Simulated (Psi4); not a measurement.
# CCSD/6-31G(d) (spherical functions) run of C4H8O (2-butanone)

What is the energy change on altering one bond length of C4H8O (2-butanone) at CCSD/6-31G* (spherical functions)? 

The results are computed with Psi4 1.11.

### Step 1. Starting point

The species is C4H8O (13 atoms), meant as a singlet with charge 0. As SMILES, `CCC(C)=O`. The coordinates come from a PBE0-D4/def2-TZVP relaxation. This is one conformer, not always the lowest.

Bond lengths: C1–C2 1.527 Å, C2–C3 1.512 Å, C3–C4 1.505 Å, C3–O5 1.206 Å, C1–H6 1.091 Å, C1–H7 1.092 Å, C1–H8 1.093 Å, C2–H9 1.094 Å, C2–H10 1.092 Å, C4–H11 1.093 Å, C4–H12 1.095 Å, C4–H13 1.088 Å. Some angles: C1–C2–C3 110.3°, C2–C3–C4 116.7°, C2–C3–O5 121.3°, C4–C3–O5 121.9°, C1–C2–H9 109.9°, C1–C2–H10 110.0°, C3–C2–H9 110.1°, C3–C2–H10 107.8°, C2–C1–H6 110.6°, C2–C1–H7 110.5°.

### Step 2. The energy at CCSD/6-31G(d) (spherical functions)

run.py reads:

```python
import psi4

psi4.set_memory('1600 MB')
psi4.set_num_threads(1)
psi4.set_output_file('c4h8o.out', False)

mol = psi4.geometry("""
C     -1.145600     1.128600    -0.438000
C      0.104000     0.866600     0.400200
C      0.917600    -0.253800    -0.206600
C      0.580900    -1.652300     0.236700
O      1.778900    -0.032900    -1.021800
H     -1.729800     1.946300    -0.012200
H     -0.871200     1.401500    -1.458700
H     -1.791800     0.248500    -0.484700
H     -0.181700     0.612400     1.425300
H      0.731300     1.759600     0.423400
H     -0.499800    -1.816400     0.230900
H      0.914800    -1.787200     1.270500
H      1.077500    -2.382200    -0.399800
symmetry c1
no_reorient
no_com
""")

options = {'puream': True, 'e_convergence': 1e-09, 'd_convergence': 1e-08, 'scf_type': 'pk', 'num_frozen_docc': 5}
psi4.set_options(options)

energy_value, wavefunction = psi4.energy("ccsd/6-31G*", return_wfn=True)
print('E =', round(energy_value, 9))
```

Started as:

```bash
$ python run.py
```

c4h8o.out, shortened:

```text
[...]
  Running in c1 symmetry.
[...]
  Nuclear repulsion =  176.998044709955309
[...]
  Multiplicity = 1
[...]
  Nalpha       = 20
  Nbeta        = 20
[...]
    Number of basis functions: 86
[...]
   @RHF iter   1:  -230.84189947489696   -8.54089e-01   6.03969e-03 DIIS/ADIIS
[...]
   @RHF iter  13:  -230.99371924255550   -1.44951e-12   5.71644e-09 DIIS
[...]
    Orbital Energies [Eh]
    ---------------------
    Doubly Occupied:
       1A    -20.546623     2A    -11.325893     3A    -11.232160
       4A    -11.228699     5A    -11.228312     6A     -1.385309
       7A     -1.069901     8A     -0.997696     9A     -0.882192
      10A     -0.733617    11A     -0.652877    12A     -0.647318
      13A     -0.607628    14A     -0.591104    15A     -0.563607
      16A     -0.539371    17A     -0.527367    18A     -0.501160
      19A     -0.476928    20A     -0.401859
[...]
  @RHF Final Energy:  -230.99371924255550
   => Energetics <=
    Nuclear Repulsion Energy =            176.9980447099553089
    One-Electron Energy =                -663.7042873890895862
    Two-Electron Energy =                 255.7125234365787776
    Total Energy =                       -230.9937192425554997
[...]
 Multipole Moments:
 ------------------------------------------------------------------------------------
     Multipole            Electronic (a.u.)      Nuclear  (a.u.)        Total (a.u.)
 ------------------------------------------------------------------------------------
 L = 1.  Multiply by 2.5417464519 to convert [e a0] to [Debye]
 Dipole X            :        -28.5643827           27.6313864           -0.9329962
 Dipole Y            :         -0.6517486            0.4798015           -0.1719472
 Dipole Z            :         14.4658696          -13.6549720            0.8108976
 Magnitude           :                                                    1.2480396
[...]
      * MP2 total energy                      = -231.679140887109668
[...]
      * CCSD total energy                     = -231.727538463213193
```

Standard output:

```text
E = -231.727538463
```

Run time: 32 s. Hardware: 1 thread of Intel Xeon Platinum 8259CL at 2.50GHz (Skylake/Cascade Lake), shared host; peak memory 0.53 GiB.

### Step 3. The distorted shape, same level

calc.in reads:

```
memory 1600 mb

molecule {
  0 1
  C     -1.520461     1.207196    -0.689447
  C      0.104000     0.866600     0.400200
  C      0.917600    -0.253800    -0.206600
  C      0.580900    -1.652300     0.236700
  O      1.778900    -0.032900    -1.021800
  H     -2.104661     2.024896    -0.263647
  H     -1.246061     1.480096    -1.710147
  H     -2.166661     0.327096    -0.736147
  H     -0.181700     0.612400     1.425300
  H      0.731300     1.759600     0.423400
  H     -0.499800    -1.816400     0.230900
  H      0.914800    -1.787200     1.270500
  H      1.077500    -2.382200    -0.399800
  symmetry c1
}

set globals {
  reference       rhf
  puream          true
  e_convergence   1e-09
  d_convergence   1e-08
  scf_type        pk
  num_frozen_docc 5
}

E = energy('ccsd/6-31G*')
```

Started as:

```bash
$ psi4 calc.in calc.out -n 1
```

calc.out, shortened:

```text
[...]
  Running in c1 symmetry.
[...]
  Nuclear repulsion =  169.255224150216549
[...]
  Multiplicity = 1
[...]
  Nalpha       = 20
  Nbeta        = 20
[...]
    Number of basis functions: 86
[...]
   @RHF iter   1:  -230.79607309044025   -1.34184e+00   5.81847e-03 DIIS/ADIIS
[...]
   @RHF iter  14:  -230.93582962222547   -2.95586e-12   2.08497e-09 DIIS
[...]
    Orbital Energies [Eh]
    ---------------------
    Doubly Occupied:
       1A    -20.543695     2A    -11.326305     3A    -11.262534
       4A    -11.259064     5A    -11.226630     6A     -1.382407
       7A     -1.033564     8A     -0.965630     9A     -0.907964
      10A     -0.727175    11A     -0.639164    12A     -0.632700
      13A     -0.599532    14A     -0.574944    15A     -0.562087
      16A     -0.546387    17A     -0.525877    18A     -0.501469
      19A     -0.429310    20A     -0.397924
[...]
  @RHF Final Energy:  -230.93582962222547
   => Energetics <=
    Nuclear Repulsion Energy =            169.2552241502165487
    One-Electron Energy =                -648.2933825502078662
    Two-Electron Energy =                 248.1023287777658197
    Total Energy =                       -230.9358296222254694
[...]
 Multipole Moments:
 ------------------------------------------------------------------------------------
     Multipole            Electronic (a.u.)      Nuclear  (a.u.)        Total (a.u.)
 ------------------------------------------------------------------------------------
 L = 1.  Multiply by 2.5417464519 to convert [e a0] to [Debye]
 Dipole X            :          4.9090953           -5.9505077           -1.0414125
 Dipole Y            :         -0.1709086            0.0267938           -0.1441148
 Dipole Z            :         -1.4725974            2.2211973            0.7485999
 Magnitude           :                                                    1.2906242
[...]
      * MP2 total energy                      = -231.624037482945937
[...]
      * CCSD total energy                     = -231.674338951677555
[...]
```

Wall time 32 s (1 thread of Intel Xeon Platinum 8259CL at 2.50GHz (Skylake/Cascade Lake), shared host); peak memory 0.53 GiB.

### Step 4. Summary of results

At CCSD/6-31G* (spherical functions), 5 core orbitals frozen:

| quantity | value |
| --- | --- |
| first shape: total energy | -231.72754 Eh |
| first shape: HOMO energy (Hartree–Fock orbitals) | -10.94 eV |
| first shape: LUMO energy (Hartree–Fock orbitals) | 4.42 eV |
| first shape: HOMO–LUMO gap (Hartree–Fock orbitals) | 15.36 eV |
| first shape: correlation energy (5 core orbitals frozen) | -733.8 mEh |
| first shape: T1 diagnostic | 0.012 |
| distorted shape: total energy | -231.67434 Eh |
| distorted shape: HOMO energy (Hartree–Fock orbitals) | -10.83 eV |
| distorted shape: LUMO energy (Hartree–Fock orbitals) | 3.78 eV |
| distorted shape: HOMO–LUMO gap (Hartree–Fock orbitals) | 14.60 eV |
| distorted shape: correlation energy (5 core orbitals frozen) | -738.5 mEh |
| distorted shape: T1 diagnostic | 0.013 |
| energy change with the C1–C2 bond stretched from 1.527 to 1.985 Å | 1.448 eV |

In words: With the C1–C2 bond stretched from 1.527 to 1.985 Å the energy rises by 1.45 eV (140 kJ/mol). The first shape isn't relaxed at this level, so the change isn't measured from a minimum.
